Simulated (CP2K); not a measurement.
# C2HCl2O− (SMILES [O-]C=C(Cl)Cl) at GFN1-xTB

What is the vertical ionisation energy of C2HCl2O− at GFN1-xTB? 

The calculation is run with CP2K 2026.2.

1 further run of the same task is left out (it didn't finish).

## Step 1: The structure to begin with

C2HCl2O− has 6 atoms, charge -1, and is taken as a singlet. As SMILES, `[O-]C=C(Cl)Cl`. Geometry: relaxed at GFN2-xTB.

Bond lengths: O1–C2 1.247 Å, C2–C3 1.359 Å, C3–Cl4 1.743 Å, C3–Cl5 1.748 Å, C2–H6 1.120 Å. Angles: O1–C2–C3 128.7°, C2–C3–Cl4 124.5°, C2–C3–Cl5 121.9°, Cl4–C3–Cl5 113.6°, O1–C2–H6 119.8°, C3–C2–H6 111.5°.

## Step 2: Energy and forces at GFN1-xTB

molecule.inp reads:

```
&GLOBAL
  PROJECT molecule
  RUN_TYPE ENERGY_FORCE
  PRINT_LEVEL MEDIUM
&END GLOBAL

&FORCE_EVAL
  METHOD QUICKSTEP
  &DFT
    CHARGE -1
    MULTIPLICITY 1
    &QS
      METHOD XTB
      EPS_DEFAULT 1.0E-10
      &XTB
        GFN_TYPE 1
        CHECK_ATOMIC_CHARGES F
      &END XTB
    &END QS
    &POISSON
      PERIODIC NONE
      POISSON_SOLVER ANALYTIC
    &END POISSON
    &SCF
      SCF_GUESS ATOMIC
      EPS_SCF 1.0E-06
      MAX_SCF 50
      &OT ON
        MINIMIZER DIIS
        PRECONDITIONER FULL_ALL
      &END OT
      &OUTER_SCF
        EPS_SCF 1.0E-06
        MAX_SCF 8
      &END OUTER_SCF
    &END SCF
    &PRINT
      &MOMENTS
        PERIODIC F
        REFERENCE COM
        MAX_MOMENT 1
      &END MOMENTS
      &MO_CUBES
        NLUMO 1
        NHOMO -1
        WRITE_CUBE F
      &END MO_CUBES
      &HIRSHFELD OFF
      &END HIRSHFELD
    &END PRINT
  &END DFT
  &SUBSYS
    &CELL
      ABC [angstrom] 17.6 19.2 19
      PERIODIC NONE
    &END CELL
    &COORD
      O      9.011305     8.020535    10.950595
      C      9.130665     9.144765    10.424755
      C      8.757995     9.544545     9.180995
      Cl     8.002715     8.512225     7.997145
      Cl     9.016895    11.179465     8.618785
      H      9.597285     9.983375    11.002855
    &END COORD
  &END SUBSYS
  &PRINT
    &FORCES ON
    &END FORCES
  &END PRINT
&END FORCE_EVAL
```

Run with:

```console
$ OMP_NUM_THREADS=1 cp2k.psmp -i molecule.inp -o molecule.out
```

What it wrote:

```text
CP2K| version string:                                       CP2K version 2026.2
[...]
 GLOBAL| Method name                                                        CP2K
[...]
 GLOBAL| Run type                                                   ENERGY_FORCE
[...]
                             - Atoms:                                          6
[...]
                             - Spherical basis functions:                     32
[...]
 Number of electrons:                                                         30
[...]
     1 OT DIIS     0.15E+00    0.0     0.09971824       -18.0264286341 -1.80E+01
[...]
    15 OT DIIS     0.15E+00    0.0     0.00000078       -18.1816188147 -1.75E-11
  *** SCF run converged in    15 steps ***
[...]
 TB_DIPOLE| Moment [Debye]         -0.30431794       2.92474797      -2.94001856
 TB_DIPOLE| Derivative [a.u.]       0.00000000       0.00000000       0.00000000
[...]
 ENERGY| Total FORCE_EVAL ( QS ) energy [hartree]            -18.181618814718181
 FORCES| Atomic forces [hartree/bohr]
 FORCES|   Atom     x               y               z               |f|
 FORCES|      1 -1.39308612E-03 -1.12582648E-02  4.75628741E-03   1.23008733E-02
 FORCES|      2  3.39300603E-03  7.83481431E-03  3.05568171E-03   9.06829619E-03
 FORCES|      3 -4.09846576E-04 -1.77600496E-03  1.59214750E-04   1.82962213E-03
 FORCES|      4 -3.68659788E-03 -5.34028356E-03 -5.49296010E-03   8.50189644E-03
 FORCES|      5  1.69913957E-03  9.34291705E-03 -2.54241980E-03   9.83061914E-03
 FORCES|      6  3.97384979E-04  1.19682194E-03  6.41960331E-05   1.26270294E-03
 FORCES| Sum     5.33969570E-17  1.45283091E-17 -5.75169253E-17
 FORCES| Total atomic force                                       7.98154338E-17
[...]
```

Run time: 0.44 s. Hardware: 1 thread of Arm Neoverse V1, shared host.

## Step 3: Doublet neutral C2HCl2O, same level

gas.inp reads:

```
&GLOBAL
    PROJECT gas
    RUN_TYPE ENERGY_FORCE
    PRINT_LEVEL MEDIUM
&END GLOBAL

&FORCE_EVAL
    METHOD Quickstep
    &DFT
        CHARGE 0
        MULTIPLICITY 2
        UKS T
        &QS
            METHOD XTB
            EPS_DEFAULT 1.0E-10
            &XTB
                GFN_TYPE 1
                CHECK_ATOMIC_CHARGES F
            &END XTB
        &END QS
        # no periodic images
        &POISSON
            PERIODIC NONE
            POISSON_SOLVER ANALYTIC
        &END POISSON
        # SCF settings
        &SCF
            SCF_GUESS ATOMIC
            EPS_SCF 1.0E-06
            MAX_SCF 30
            &OT ON
                MINIMIZER DIIS
                PRECONDITIONER FULL_ALL
            &END OT
            &OUTER_SCF
                EPS_SCF 1.0E-06
                MAX_SCF 5
            &END OUTER_SCF
        &END SCF
        # extra output
        &PRINT
            &MOMENTS
                PERIODIC F
                REFERENCE COM
                MAX_MOMENT 1
            &END MOMENTS
            &MO_CUBES
                NLUMO 5
                NHOMO -1
                WRITE_CUBE F
            &END MO_CUBES
            &HIRSHFELD OFF
            &END HIRSHFELD
        &END PRINT
    &END DFT
    # atoms, cell and kinds
    &SUBSYS
        # vacuum box
        &CELL
            ABC [angstrom] 17.6 19.2 19
            PERIODIC NONE
        &END CELL
        &COORD
            O      9.011305     8.020535    10.950595
            C      9.130665     9.144765    10.424755
            C      8.757995     9.544545     9.180995
            Cl     8.002715     8.512225     7.997145
            Cl     9.016895    11.179465     8.618785
            H      9.597285     9.983375    11.002855
        &END COORD
    &END SUBSYS
    # extra output
    &PRINT
        &FORCES ON
        &END FORCES
    &END PRINT
&END FORCE_EVAL
```

Run with:

```console
$ OMP_NUM_THREADS=1 cp2k.psmp -i gas.inp -o gas.out
```

What it wrote:

```text
CP2K| version string:                                       CP2K version 2026.2
[...]
 GLOBAL| Method name                                                        CP2K
[...]
 GLOBAL| Run type                                                   ENERGY_FORCE
[...]
                             - Atoms:                                          6
[...]
                             - Spherical basis functions:                     32
[...]
 Number of electrons:                                                         15
[...]
     1 OT DIIS     0.15E+00    0.0     0.07704127       -17.6250304223 -1.76E+01
[...]
    16 OT DIIS     0.15E+00    0.0     0.00000051       -17.8841965063 -3.20E-10
  *** SCF run converged in    16 steps ***
[...]
 TB_DIPOLE| Moment [Debye]         -0.08564435       2.82308567      -2.30347992
 TB_DIPOLE| Derivative [a.u.]       0.00000000       0.00000000       0.00000000
[...]
 ENERGY| Total FORCE_EVAL ( QS ) energy [hartree]            -17.884196506348029
 FORCES| Atomic forces [hartree/bohr]
 FORCES|   Atom     x               y               z               |f|
 FORCES|      1 -4.83885217E-04  2.44124051E-02 -1.94644893E-02   3.12260470E-02
 FORCES|      2  1.62694404E-02 -2.67495436E-02  6.21377499E-02   6.95796862E-02
 FORCES|      3 -2.31606261E-02  1.67286936E-02 -7.28594949E-02   7.82609084E-02
 FORCES|      4  1.11398370E-02  1.18027250E-02  2.02262393E-02   2.59326250E-02
 FORCES|      5 -2.25874639E-03 -2.25088515E-02  1.13574749E-02   2.53128933E-02
 FORCES|      6 -1.50601961E-03 -3.68542859E-03 -1.39747985E-03   4.21941096E-03
 FORCES| Sum    -9.15066634E-17  1.70436582E-16 -5.09575021E-17
 FORCES| Total atomic force                                       2.00046906E-16
[...]
```

It took 0.58 s on 1 thread of Arm Neoverse V1, shared host.

## Step 4: Results

Level: GFN1-xTB.

```
                                                          quantity         value
                                    singlet C2HCl2O−: total energy  -18.18162 Eh
                                     singlet C2HCl2O−: HOMO energy      -4.86 eV
                               singlet C2HCl2O−: dispersion energy  -6.14 kJ/mol
                        singlet C2HCl2O−: largest force on an atom    0.633 eV/Å
                             doublet neutral C2HCl2O: total energy  -17.88420 Eh
doublet neutral C2HCl2O: dipole moment (from atomic charges alone)        3.64 D
       doublet neutral C2HCl2O: HOMO energy (highest over α and β)     -11.25 eV
                        doublet neutral C2HCl2O: dispersion energy  -6.14 kJ/mol
                 doublet neutral C2HCl2O: largest force on an atom    4.024 eV/Å
               vertical detachment energy (to the doublet neutral)      8.093 eV
```

What this shows: The vertical ionisation energy comes to 8.09 eV (187 kcal/mol). The largest force (singlet C2HCl2O−) is 0.63 eV/Å: the shape isn't a stationary point for this species at this level. xTB total energies overstate such differences by several eV unless an empirical shift is taken off; none is applied here. The dipole (doublet neutral C2HCl2O) comes from point charges on the atoms alone, without atomic dipoles, so it is partial.
